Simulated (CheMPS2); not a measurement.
# SiH2F2 (SMILES F[SiH2]F): DMRG/ANO-RCC-MB, part 2 of 2

CheMPS2 1.8.12. The steps go on from the part before.

**3. The doublet cation: a single-point energy at DMRG/ANO-RCC-MB**

File integrals.py:

```python
import numpy as np
from pyscf import ao2mo, cc, dft, gto, lo, mcscf, mp, scf
from pyscf.tools import fcidump

geom = """
F     -1.97771177     0.98879919     1.85423707
Si    -0.02022007    -0.00221098    -0.20987298
F      2.29739674    -0.95508648     1.46100396
H     -1.12187371    -2.17344960    -1.43726900
H      0.82240881     2.14194787    -1.66809904
"""
mol = gto.M(
    atom=geom,
    basis="ano-rcc-mb",
    unit="bohr",
    charge=1,
    spin=1,
    verbose=3,
    max_memory=2000,
)
print("nao: %d" % (mol.nao))
mf = scf.ROHF(mol)
mf.conv_tol = 1e-10
mf.max_cycle = 200
mf.kernel()
if not mf.converged:
    mf = mf.newton().run(mf.mo_coeff, mf.mo_occ)
print("E(HF): %.10f" % (mf.e_tot))
ref = scf.UHF(mol).run(mf.make_rdm1(), conv_tol=1e-10)
pt = mp.MP2(ref, frozen=7).run()
mycc = cc.CCSD(ref, frozen=7)
mycc.max_cycle = 150
mycc.kernel()
print(f"E(MP2): {pt.e_tot:.10f}")
if mycc.converged:
    print(f"E(CCSD): {mycc.e_tot:.10f}")
    print(f"CCSD(T) total energy: {mycc.e_tot + mycc.ccsd_t():.10f}")
ks = dft.UKS(mol, xc="pbe").set(conv_tol=1e-9, verbose=3).run(mf.make_rdm1())
if ks.converged:
    print(f"E(PBE): {ks.e_tot:.8f}")
ks = dft.UKS(mol, xc="tpssh").set(conv_tol=1e-9, verbose=3).run(mf.make_rdm1())
if ks.converged:
    print("E(TPSSh): %.8f" % (ks.e_tot))
ks = dft.UKS(mol, xc="hse06").set(conv_tol=1e-9, verbose=3).run(mf.make_rdm1())
if ks.converged:
    print("E(HSE06): %.8f" % (ks.e_tot))
ks = dft.UKS(mol, xc="pbe0").set(conv_tol=1e-9, verbose=3).run(mf.make_rdm1())
if ks.converged:
    print(f"E(PBE0): {ks.e_tot:.8f}")
ks = dft.UKS(mol, xc="wb97x").set(conv_tol=1e-9, verbose=3).run(mf.make_rdm1())
if ks.converged:
    print("E(wB97X): %.8f" % (ks.e_tot))
mo = mf.mo_coeff.copy()
for a, b in ((7, 16), (17, 21)):
    if b - a > 1:
        mo[:, a:b] = lo.Boys(mol, mo[:, a:b]).kernel()
mf.mo_coeff = mo
cas = mcscf.CASCI(mf, 14, 19)
h1, ecore = cas.get_h1eff()
fcidump.from_integrals("FCIDUMP", h1, cas.get_h2eff(), 14, 19, nuc=ecore, ms=1)
ci = mcscf.CASCI(mf, 14, (10, 9))
ci.fix_spin_(ss=0.75)
ci.fcisolver.conv_tol = 1e-10
ci.fcisolver.max_cycle = 200
ci.kernel()
print("exact diagonalisation: %.10f" % (ci.e_tot))
```

File dmrg.input:

```
FCIDUMP = FCIDUMP
GROUP = 0
MULTIPLICITY = 2
NELECTRONS = 19
IRREP = 0
EXCITATION = 0
SWEEP_STATES = 25, 50, 100, 100
SWEEP_ENERGY_CONV = 1e-04, 1e-04, 1e-04, 1e-06
SWEEP_MAX_SWEEPS = 3, 3, 2, 6
SWEEP_NOISE_PREFAC = 0.05, 0.05, 0.005, 0.0
SWEEP_DVDSON_RTOL = 3e-04, 3e-04, 3e-04, 3e-05
NOCC = 0
NACT = 14
NVIR = 0
MOLCAS_FIEDLER = TRUE
PRINT_CORR = TRUE
TMP_FOLDER = .
```

On the command line:

```console
$ python integrals.py && chemps2 --file=dmrg.input
```

Output:

```text
$ python integrals.py
nao: 21
converged SCF energy = -488.197101761013
E(HF): -488.1971017610
converged SCF energy = -488.207496927075  <S^2> = 0.79631209  2S+1 = 2.045788
E(UMP2) = -488.287027882803  E_corr = -0.0795309557281376
E(SCS-UMP2) = -488.285925851427  E_corr = -0.0784289243520021
E(UCCSD) = -488.3069826257384  E_corr = -0.09948569866373375
E(MP2): -488.2870278828
E(CCSD): -488.3069826257
UCCSD(T) correction = -0.0105836219816866
CCSD(T) total energy: -488.3175662477
converged SCF energy = -489.350842282401  <S^2> = 0.75347503  2S+1 = 2.003472
E(PBE): -489.35084228
converged SCF energy = -489.683757841647  <S^2> = 0.75751713  2S+1 = 2.0075031
E(TPSSh): -489.68375784
converged SCF energy = -489.383751829755  <S^2> = 0.75780635  2S+1 = 2.0077912
E(HSE06): -489.38375183
converged SCF energy = -489.347214094277  <S^2> = 0.75787635  2S+1 = 2.0078609
E(PBE0): -489.34721409
converged SCF energy = -489.605013527114  <S^2> = 0.75891676  2S+1 = 2.008897
E(wB97X): -489.60501353
CASCI E = -488.318746964174  E(CI) = -90.5029916592850  S^2 = 0.7500000
exact diagonalisation: -488.3187469642

$ chemps2 --file=dmrg.input

Running chemps2 version 1.8.12 () with the following options:

   FCIDUMP            = FCIDUMP
   GROUP              = c1
   MULTIPLICITY       = 2
   NELECTRONS         = 19
   IRREP              = A
   EXCITATION         = 0
   SWEEP_STATES       = [ 25 ; 50 ; 100 ; 100 ]
   SWEEP_ENERGY_CONV  = [ 0.0001 ; 0.0001 ; 0.0001 ; 1e-06 ]
   SWEEP_MAX_SWEEPS   = [ 3 ; 3 ; 2 ; 6 ]
   SWEEP_NOISE_PREFAC = [ 0.05 ; 0.05 ; 0.005 ; 0 ]
   SWEEP_DVDSON_RTOL  = [ 0.0003 ; 0.0003 ; 0.0003 ; 3e-05 ]
   NOCC               = [ 0 ]
   NACT               = [ 14 ]
   NVIR               = [ 0 ]
   MOLCAS_2RDM        =
   MOLCAS_3RDM        =
   MOLCAS_F4RDM       =
   MOLCAS_FOCK        =
   MOLCAS_FIEDLER     = TRUE
   MOLCAS_MPS         = FALSE
   MOLCAS_STATE_AVG   = FALSE
   PRINT_CORR         = TRUE
   TMP_FOLDER         = .

CheMPS2::Hamiltonian : Reading FCIDUMP file FCIDUMP
CheMPS2::Hamiltonian : Finished reading FCIDUMP file FCIDUMP
   EdmistonRuedenberg::FiedlerGlobal : Cost function at start = 173.058165447375
   EdmistonRuedenberg::FiedlerGlobal : Cost function at end   = 64.5280085597338
   EdmistonRuedenberg::FiedlerGlobal : Reordering = [ 3, 4, 0, 5, 11, 9, 2, 13, 10, 12, 7, 1, 8, 6 ].

   CheMPS2: a spin-adapted implementation of DMRG for ab initio quantum chemistry

   Stats: nIt(DAVIDSON) = 16
Energy at sites (12, 13) is -482.945399979033
   Stats: nIt(DAVIDSON) = 42
Energy at sites (11, 12) is -484.008317405467
   Stats: nIt(DAVIDSON) = 32
Energy at sites (10, 11) is -484.472600100584
   Stats: nIt(DAVIDSON) = 24
Energy at sites (9, 10) is -485.238802957441
   Stats: nIt(DAVIDSON) = 17
Energy at sites (8, 9) is -486.597663659614
   Stats: nIt(DAVIDSON) = 10
Energy at sites (7, 8) is -486.875919826895
   Stats: nIt(DAVIDSON) = 13
Energy at sites (6, 7) is -487.334853153456
   Stats: nIt(DAVIDSON) = 8
Energy at sites (5, 6) is -487.713608809824
   Stats: nIt(DAVIDSON) = 9
Energy at sites (4, 5) is -488.164294351742
   Stats: nIt(DAVIDSON) = 9
Energy at sites (3, 4) is -488.176584990456
   Stats: nIt(DAVIDSON) = 6
Energy at sites (2, 3) is -488.175089402564
   Stats: nIt(DAVIDSON) = 1
Energy at sites (1, 2) is -488.175089293749
******************************************************************
***  Information on left sweep 0 of instruction 0:
***     Elapsed wall time        = 5.552513 seconds
***     Minimum energy           = -488.176584990456
***     Maximum discarded weight = 0
******************************************************************
   Stats: nIt(DAVIDSON) = 1
Energy at sites (0, 1) is -488.175089293749
   Stats: nIt(DAVIDSON) = 1
Energy at sites (1, 2) is -488.175089293749
   Stats: nIt(DAVIDSON) = 2
Energy at sites (2, 3) is -488.175089421318
   Stats: nIt(DAVIDSON) = 9
Energy at sites (3, 4) is -488.177220819765
   Stats: nIt(DAVIDSON) = 10
Energy at sites (4, 5) is -488.183079277736
   Stats: nIt(DAVIDSON) = 11
Energy at sites (5, 6) is -488.212124177744
   Stats: nIt(DAVIDSON) = 10
Energy at sites (6, 7) is -488.216657272469
   Stats: nIt(DAVIDSON) = 6
Energy at sites (7, 8) is -488.220836914063
   Stats: nIt(DAVIDSON) = 8
Energy at sites (8, 9) is -488.276439216387
   Stats: nIt(DAVIDSON) = 10
Energy at sites (9, 10) is -488.287815320308
   Stats: nIt(DAVIDSON) = 9
Energy at sites (10, 11) is -488.291128642539
   Stats: nIt(DAVIDSON) = 2
Energy at sites (11, 12) is -488.29112247982
******************************************************************
***  Information on right sweep 0 of instruction 0:
***     Elapsed wall time        = 1.765706 seconds
***     Minimum energy           = -488.291128642539
***     Maximum discarded weight = 0.00094702951377988
[... 6 lines left out ...]
***     Minimum energy           = -488.301980999891
***     Maximum discarded weight = 0.0010188823519125
[... 5 lines left out ...]
***     Minimum energy           = -488.304145183999
***     Maximum discarded weight = 0.000918811912608791
[... 6 lines left out ...]
***     Minimum energy           = -488.30553631414
***     Maximum discarded weight = 0.000943903115267651
[... 5 lines left out ...]
***     Minimum energy           = -488.305685639969
***     Maximum discarded weight = 0.000902198356878065
[... 7 lines left out ...]
***     Maximum discarded weight during the last sweep     = 0.000902198356878065
[... 5 lines left out ...]
***     Minimum energy           = -488.311569281345
***     Maximum discarded weight = 9.80169087469077e-05
[... 5 lines left out ...]
***     Minimum energy           = -488.314013455345
***     Maximum discarded weight = 0.00034381307133295
[... 6 lines left out ...]
***     Minimum energy           = -488.314907810414
***     Maximum discarded weight = 0.000359510726588772
[... 5 lines left out ...]
***     Minimum energy           = -488.315244779619
***     Maximum discarded weight = 0.000357669505920237
[... 6 lines left out ...]
***     Minimum energy           = -488.315258631669
***     Maximum discarded weight = 0.000359916734447996
[... 5 lines left out ...]
***     Minimum energy           = -488.315360596256
***     Maximum discarded weight = 0.00036116094072864
[... 7 lines left out ...]
***     Maximum discarded weight during the last sweep     = 0.00036116094072864
[... 5 lines left out ...]
***     Minimum energy           = -488.317166680591
***     Maximum discarded weight = 3.5137738863835e-05
[... 5 lines left out ...]
***     Minimum energy           = -488.31767552115
***     Maximum discarded weight = 7.04517606256631e-05
[... 6 lines left out ...]
***     Minimum energy           = -488.317926778419
***     Maximum discarded weight = 8.24124922131051e-05
[... 5 lines left out ...]
***     Minimum energy           = -488.317957065065
***     Maximum discarded weight = 8.07622969790272e-05
[... 7 lines left out ...]
***     Maximum discarded weight during the last sweep     = 8.07622969790272e-05
[... 5 lines left out ...]
***     Minimum energy           = -488.317999723033
***     Maximum discarded weight = 8.24135179959336e-05
[... 5 lines left out ...]
***     Minimum energy           = -488.318000675688
***     Maximum discarded weight = 8.24225583198602e-05
[... 6 lines left out ...]
***     Minimum energy           = -488.318009856493
***     Maximum discarded weight = 8.2848352105252e-05
[... 5 lines left out ...]
***     Minimum energy           = -488.318009861258
***     Maximum discarded weight = 8.2844413859513e-05
[... 6 lines left out ...]
***     Minimum energy           = -488.318011676439
***     Maximum discarded weight = 8.3048479257034e-05
[... 5 lines left out ...]
***     Minimum energy           = -488.318011672627
***     Maximum discarded weight = 8.30468661700723e-05
[... 6 lines left out ...]
***     Minimum energy encountered during the last sweep   = -488.318011672627
***     Maximum discarded weight during the last sweep     = 8.30468661700723e-05
******************************************************************
********************************************
***  2-RDM and Correlations calculation  ***
********************************************
   N(N-1)                     = 342
   Double trace of DMRG 2-RDM = 342
   Econst + 0.5 * trace(2DM-A * Ham) = -488.317788345691
   NOON of irrep A = [ 1.99951098718449 , 1.99940552520253 , 1.99293729263811 , 1.9891033460148 , 1.98528970430534 , 1.96913489289914 , 1.96437950969152 , 1.95383387588884 , 1.94546113566383 , 1.05163834505538 , 0.0517318918018559 , 0.0377010513667604 , 0.0336846127108738 , 0.0261878295765272 ].
   Single-orbital entropies (Hamiltonian index order is used!) = [ 0.173103245775914 , 0.175510915813382 , 0.200872276362408 , 0.0594737222572407 , 0.0578649510721729 , 0.17291206517555 , 0.0607116801995083 , 0.175316787336312 , 0.0581330387111803 , 0.944200178241047 , 0.184480412300989 , 0.175755871149512 , 0.221145809223805 , 0.137372145275629 ].
   Idistance(0) = 1.25896230912839
   Idistance(1) = 4.67963593279446
   Idistance(2) = 23.8879952864053
***************************************************
***  Timing information 2-RDM and Correlations  ***
***************************************************
***     Elapsed wall time        = 0.652172 seconds
***************************************************
--------------------------------------------------------
Spin correlation function = 4 * ( < S_i^z S_j^z > - < S_i^z > * < S_j^z > )
Hamiltonian index order is used!

   Columns 1 to 8

    0.028166   -0.000546   -0.000811   -0.000481   -0.000585    0.000744   -0.000097    0.000027
   -0.000546    0.028714   -0.000741   -0.000109   -0.000079    0.000027   -0.000482    0.000751
   -0.000811   -0.000741    0.030964   -0.000061   -0.000197   -0.000821   -0.000056   -0.000755
[... 10 lines of this table left out ...]
   -0.000780   -0.000848    0.000088   -0.000058   -0.000072   -0.000797   -0.000050   -0.000848

   Columns 9 to 14

   -0.000080   -0.000223   -0.002110   -0.000187   -0.003169   -0.000780
   -0.000564   -0.000189   -0.002164   -0.000163   -0.003234   -0.000848
   -0.000181   -0.009916   -0.006109    0.004767   -0.003611    0.000088
[... 10 lines of this table left out ...]
   -0.000072   -0.007503   -0.000438   -0.003950   -0.001214    0.022468

--------------------------------------------------------
Spin-flip correlation function = < S_i^+ S_j^- > + < S_i^- S_j^+ >
Hamiltonian index order is used!

   Columns 1 to 8

    0.028166   -0.000546   -0.000811   -0.000481   -0.000585    0.000744   -0.000097    0.000027
   -0.000546    0.028714   -0.000741   -0.000109   -0.000079    0.000027   -0.000482    0.000751
   -0.000811   -0.000741    0.030964   -0.000061   -0.000197   -0.000821   -0.000056   -0.000755
[... 10 lines of this table left out ...]
   -0.000780   -0.000848    0.000088   -0.000058   -0.000072   -0.000797   -0.000050   -0.000848

   Columns 9 to 14

   -0.000080   -0.000223   -0.002110   -0.000187   -0.003169   -0.000780
   -0.000564   -0.000189   -0.002164   -0.000163   -0.003234   -0.000848
   -0.000181   -0.009916   -0.006109    0.004767   -0.003611    0.000088
[... 10 lines of this table left out ...]
   -0.000072   -0.007503   -0.000438   -0.003950   -0.001214    0.022468

--------------------------------------------------------
Density correlation function = < n_i n_j > - < n_i > * < n_j >
Hamiltonian index order is used!

   Columns 1 to 8

    0.042373   -0.000100    0.002643    0.002231    0.002650    0.007193    0.001092    0.000255
   -0.000100    0.042948    0.002655    0.001082    0.000311    0.000256    0.002322    0.007292
    0.002643    0.002655    0.056823    0.000114    0.000289    0.002645    0.000155    0.002658
[... 10 lines of this table left out ...]
   -0.006710   -0.006879   -0.009365   -0.000809   -0.000825   -0.006754   -0.000900   -0.006902

   Columns 9 to 14

    0.000302   -0.022380   -0.011145   -0.003099   -0.015305   -0.006710
    0.002696   -0.022788   -0.011324   -0.002959   -0.015512   -0.006879
    0.000307   -0.008585   -0.009465   -0.035817   -0.005057   -0.009365
[... 10 lines of this table left out ...]
   -0.000863   -0.000679    0.002558    0.004254    0.004156    0.029719

--------------------------------------------------------
Singlet diradical correlation function = < d_i,up d_j,down > + < d_i,down d_j,up > - < d_i,up > * < d_j,down > - < d_i,down > * < d_j,up >
Hamiltonian index order is used!

   Columns 1 to 8

   -0.000397    0.000334    0.001760    0.001340    0.001588    0.003148    0.000587    0.000178
    0.000334   -0.000412    0.001719    0.000592    0.000201    0.000178    0.001383    0.003196
    0.001760    0.001719   -0.000479    0.000103    0.000269    0.001766    0.000111    0.001728
[... 10 lines of this table left out ...]
    0.002436    0.002510    0.002462    0.000378    0.000416    0.002452    0.000412    0.002515

   Columns 9 to 14

    0.000197   -0.009634    0.004344    0.000944    0.005794    0.002436
    0.001598   -0.009850    0.004437    0.000880    0.005899    0.002510
    0.000258   -0.000682    0.006280    0.006806    0.003930    0.002462
[... 10 lines of this table left out ...]
    0.000430    0.000623    0.001436    0.004014    0.002538   -0.000252

--------------------------------------------------------
Two-orbital mutual information = 0.5 * ( s1(i) + s1(j) - s2(i,j) ) * ( 1 - delta(i,j) )
Hamiltonian index order is used!

   Columns 1 to 8

    0           0.002143    0.001606    0.002833    0.003383    0.013245    0.001070    0.002635
    0.002143    0           0.001805    0.001078    0.000274    0.002641    0.002904    0.013482
    0.001606    0.001805    0           0.000391    0.000249    0.001639    0.000523    0.001462
[... 10 lines of this table left out ...]
    0.005091    0.005521    0.007861    0.000400    0.000439    0.005359    0.000457    0.005419

   Columns 9 to 14

    0.000274    0.037117    0.009274    0.001333    0.013799    0.005091
    0.003391    0.038496    0.009549    0.001186    0.014412    0.005521
    0.000263    0.012569    0.011956    0.054898    0.005999    0.007861
[... 10 lines of this table left out ...]
    0.000466    0.019817    0.001527    0.006371    0.002790    0

--------------------------------------------------------
```

Wall time 3.8 min (1 thread of Arm Neoverse V1, shared host); peak memory 0.57 GiB.

**4. Results**

This closing draws on all 2 parts.

Level: DMRG/ANO-RCC-MB, 7 core orbitals frozen.

| quantity | value |
| --- | --- |
| run 1, DMRG/ANO-RCC-MB: total energy | -488.80047 Eh |
| run 1, DMRG/ANO-RCC-MB: T1 diagnostic of the CCSD step | 0.010 |
| doublet cation: total energy | -488.31801 Eh |
| vertical ionisation energy (to the doublet cation) | 13.128 eV |

**Reading.** The vertical ionisation energy comes to 13.13 eV (1267 kJ/mol). In a minimal basis such a difference can be off by several eV, whatever the method. The basis (run 1, DMRG/ANO-RCC-MB) was made for a relativistic Hamiltonian, but the run is non-relativistic. The basis (doublet cation) was made for a relativistic Hamiltonian, but the run is non-relativistic.
